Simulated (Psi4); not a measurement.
# SiH2F2 (SMILES [H][Si]([H])(F)F): SVWN5/def2-TZVP

Aim: the energy change on altering one bond length of SiH2F2 at SVWN5/def2-TZVP, from 2 runs. 

Program for the calculation: Psi4 1.11.

2 further runs of the same task are left out: 2 set aside as unsound or not needed.

**1. The system as given**

The species is SiH2F2 (5 atoms), meant as a singlet with charge 0. As SMILES, `[H][Si]([H])(F)F`. The shape is that of a GFN2-xTB optimisation.

Bond lengths: Si1–F2 1.594 Å, Si1–F3 1.594 Å, Si1–H4 1.442 Å, Si1–H5 1.443 Å. Angles: F2–Si1–F3 103.0°, F2–Si1–H4 107.9°, F2–Si1–H5 107.9°, F3–Si1–H4 107.9°, F3–Si1–H5 108.0°, H4–Si1–H5 120.8°.

**2. Energy and gradient at SVWN5/def2-TZVP**

File run.py:

```python
import psi4

psi4.set_memory(1600000000)
psi4.set_num_threads(1)
psi4.core.set_output_file('output.dat', False)

mol = psi4.geometry("""
0 1
Si    -0.17264538     0.00105825    -0.12149049
F      0.01746107    -0.03560244     2.88466693
F      2.71368451     0.02008779    -0.98216626
H     -1.28527833     2.37689752    -0.86084584
H     -1.27318408    -2.36244111    -0.92014544
units au
symmetry c1
""")

psi4.set_options({
    'basis': 'def2-TZVP',
    'reference': 'rks',
    'puream': True,
    'e_convergence': 1e-09,
    'd_convergence': 1e-08,
    'scf_type': 'pk',
    'dft_radial_points': 99,
    'dft_spherical_points': 590,
})

energy_value = psi4.gradient("scf", dft_functional={"name": "SVWN5", "x_functionals": {"LDA_X": {}}, "c_functionals": {"LDA_C_VWN": {}}})
print('gradient / Eh bohr^-1')
print(energy_value.np.round(6))
for k, v in sorted(psi4.core.scalar_variables().items()):
    print(f'{k:45s} {v:18.10f}')
```

Command:

```bash
$ python run.py
```

output.dat:

```text
[...]
  Running in c1 symmetry.
[...]
  Nuclear repulsion =  119.076698482897342
[...]
  Multiplicity = 1
[...]
  Nalpha       = 17
  Nbeta        = 17
[...]
    Number of basis functions: 111
[...]
   @RKS iter   1:  -488.05845184841183   -2.74759e-01   5.32960e-03 ADIIS/DIIS
[...]
   @RKS iter  10:  -488.16765431052607   -1.08002e-11   6.25690e-09 DIIS
[...]
    Orbital Energies [Eh]
    ---------------------
    Doubly Occupied:
       1A    -65.173362     2A    -24.099037     3A    -24.098880
       4A     -5.075969     5A     -3.518500     6A     -3.516395
       7A     -3.513052     8A     -1.100471     9A     -1.079556
      10A     -0.529882    11A     -0.446748    12A     -0.432752
      13A     -0.428323    14A     -0.384143    15A     -0.376547
      16A     -0.371177    17A     -0.316109
[...]
  @RKS Final Energy:  -488.16765431052607
   => Energetics <=
    Nuclear Repulsion Energy =            119.0766984828973420
    One-Electron Energy =                -918.2380604599380831
    Two-Electron Energy =                 351.1626627089408998
    DFT Exchange-Correlation Energy =     -40.1689550424261910
    Empirical Dispersion Energy =           0.0000000000000000
    VV10 Nonlocal Energy =                  0.0000000000000000
    Total Energy =                       -488.1676543105260748
[...]
 Multipole Moments:
 ------------------------------------------------------------------------------------
     Multipole            Electronic (a.u.)      Nuclear  (a.u.)        Total (a.u.)
 ------------------------------------------------------------------------------------
 L = 1.  Multiply by 2.5417464519 to convert [e a0] to [Debye]
 Dipole X            :          2.0391692           -2.6380780           -0.5989088
 Dipole Y            :         -0.0115267            0.0149484            0.0034216
 Dipole Z            :          1.4180994           -1.8370770           -0.4189776
 Magnitude           :                                                    0.7309212
[...]
  -Total Gradient:
     Atom            X                  Y                   Z
    ------   -----------------  -----------------  -----------------
       1       -0.029203000208     0.000343546175    -0.020584469323
       2        0.006022408941    -0.000005049655     0.002699070279
       3        0.004556033497    -0.000027925401     0.004794283060
       4        0.009462311632    -0.012026560874     0.006475929072
       5        0.009282332717     0.011714715259     0.006698869573
[...]
```

Standard output:

```text
gradient / Eh bohr^-1
[[-2.9203e-02  3.4400e-04 -2.0584e-02]
 [ 6.0220e-03 -5.0000e-06  2.6990e-03]
 [ 4.5560e-03 -2.8000e-05  4.7940e-03]
 [ 9.4620e-03 -1.2027e-02  6.4760e-03]
 [ 9.2820e-03  1.1715e-02  6.6990e-03]]
CURRENT ENERGY                                   -488.1676543105
CURRENT REFERENCE ENERGY                         -488.1676543105
DD SOLVATION ENERGY                                 0.0000000000
DFT FUNCTIONAL TOTAL ENERGY                      -488.1676543105
DFT TOTAL ENERGY                                 -488.1676543105
DFT VV10 ENERGY                                     0.0000000000
DFT XC ENERGY                                     -40.1689550424
GRID ELECTRONS ALPHA                               16.9999987015
GRID ELECTRONS BETA                                16.9999987015
GRID ELECTRONS TOTAL                               33.9999974031
NUCLEAR REPULSION ENERGY                          119.0766984829
ONE-ELECTRON ENERGY                              -918.2380604599
PCM POLARIZATION ENERGY                             0.0000000000
PE ENERGY                                           0.0000000000
SCF ITERATION ENERGY                             -488.1676543105
SCF ITERATIONS                                     10.0000000000
SCF TOTAL ENERGY                                 -488.1676543105
TWO-ELECTRON ENERGY                               351.1626627089
XC GRID RADIAL POINTS                              99.0000000000
XC GRID SPHERICAL POINTS                          590.0000000000
XC GRID TOTAL POINTS                           281258.0000000000
```

Run time: 13 s. Hardware: 1 thread of Intel Xeon 6975P-C (Granite Rapids), shared host; peak memory 0.6 GiB.

**3. The distorted shape at the same level**

File f2h2si.in:

```
memory 1.6 GB

molecule m {
  0 1
  Si     0.615183    -1.508143     0.405215
  F      0.715783    -1.527543     1.996005
  F      2.142563    -1.498073    -0.050235
  H     -0.680140     1.257800    -0.455540
  H      0.032803    -2.758853    -0.017415
  symmetry c1
  no_reorient
  no_com
}

set globals {
  basis def2-TZVP
  reference rks
  puream true
  e_convergence 1e-09
  d_convergence 1e-08
  scf_type pk
  dft_radial_points 99
  dft_spherical_points 590
}

e, wfn = gradient('scf', dft_functional={"name": "SVWN5", "x_functionals": {"LDA_X": {}}, "c_functionals": {"LDA_C_VWN": {}}}, return_wfn=True)
```

Command:

```bash
$ psi4 -i f2h2si.in -o f2h2si.out -n 1
```

f2h2si.out:

```text
[...]
  Running in c1 symmetry.
[...]
  Nuclear repulsion =  114.718142296821725
[...]
  Multiplicity = 1
[...]
  Nalpha       = 17
  Nbeta        = 17
[...]
    Number of basis functions: 111
[...]
   @RKS iter   1:  -487.75863715895719   -1.47317e-01   6.21872e-03 ADIIS/DIIS
[...]
   @RKS iter  19:  -488.01471290286315   -8.62883e-11   2.77012e-09 DIIS
[...]
    Orbital Energies [Eh]
    ---------------------
    Doubly Occupied:
       1A    -65.222513     2A    -24.126723     3A    -24.126609
       4A     -5.119607     5A     -3.561230     6A     -3.560670
       7A     -3.558074     8A     -1.125284     9A     -1.104366
      10A     -0.544052    11A     -0.471108    12A     -0.455119
      13A     -0.438472    14A     -0.408235    15A     -0.394020
      16A     -0.384982    17A     -0.233696
[...]
  @RKS Final Energy:  -488.01471290286315
   => Energetics <=
    Nuclear Repulsion Energy =            114.7181422968217248
    One-Electron Energy =                -908.5996020148365915
    Two-Electron Energy =                 345.8429836121815129
    DFT Exchange-Correlation Energy =     -39.9762367970298271
    Empirical Dispersion Energy =           0.0000000000000000
    VV10 Nonlocal Energy =                  0.0000000000000000
    Total Energy =                       -488.0147129028631525
[...]
 Multipole Moments:
 ------------------------------------------------------------------------------------
     Multipole            Electronic (a.u.)      Nuclear  (a.u.)        Total (a.u.)
 ------------------------------------------------------------------------------------
 L = 1.  Multiply by 2.5417464519 to convert [e a0] to [Debye]
 Dipole X            :        -63.9167775           63.6655138           -0.2512638
 Dipole Y            :         93.5342323          -94.1945307           -0.6602984
 Dipole Z            :        -43.1055017           42.9194314           -0.1860703
 Magnitude           :                                                    0.7305816
[...]
  -Total Gradient:
     Atom            X                  Y                   Z
    ------   -----------------  -----------------  -----------------
       1       -0.014707347779    -0.038067774668    -0.011003283456
       2        0.006687069282    -0.002054498105     0.007047161183
       3        0.008858257592    -0.001979173757     0.003863030242
       4       -0.012021344821     0.027418139728    -0.007952635033
       5        0.011157369396     0.014646852074     0.008027878154
[...]
```

Run time: 15 s. Hardware: 1 thread of Intel Xeon 6975P-C (Granite Rapids), shared host; peak memory 0.59 GiB.

**4. Outcome**

At SVWN5/def2-TZVP:

| quantity | value |
| --- | --- |
| first shape: total energy | -488.16765 Eh |
| first shape: dipole moment | 1.86 D |
| first shape: HOMO energy | -8.60 eV |
| first shape: LUMO energy | -1.09 eV |
| first shape: HOMO–LUMO gap | 7.51 eV |
| first shape: largest force on an atom | 1.837 eV/Å |
| distorted shape: total energy | -488.01471 Eh |
| distorted shape: dipole moment | 1.86 D |
| distorted shape: HOMO energy | -6.36 eV |
| distorted shape: LUMO energy | -4.81 eV |
| distorted shape: HOMO–LUMO gap | 1.55 eV |
| distorted shape: largest force on an atom | 2.173 eV/Å |
| energy change with the Si1–H4 bond stretched from 1.442 to 3.173 Å | 4.162 eV |

**Reading.** One bond (distorted shape) is far stretched, which a spin-restricted single reference describes badly; a broken-symmetry solution may lie lower. With the Si1–H4 bond stretched from 1.442 to 3.173 Å the energy rises by 4.16 eV (402 kJ/mol). The first shape isn't relaxed at this level, so the change isn't measured from a minimum. A restricted reference can't describe the breaking bond well at this length. The largest force (first shape) is 1.84 eV/Å: the shape isn't a stationary point for this species at this level.
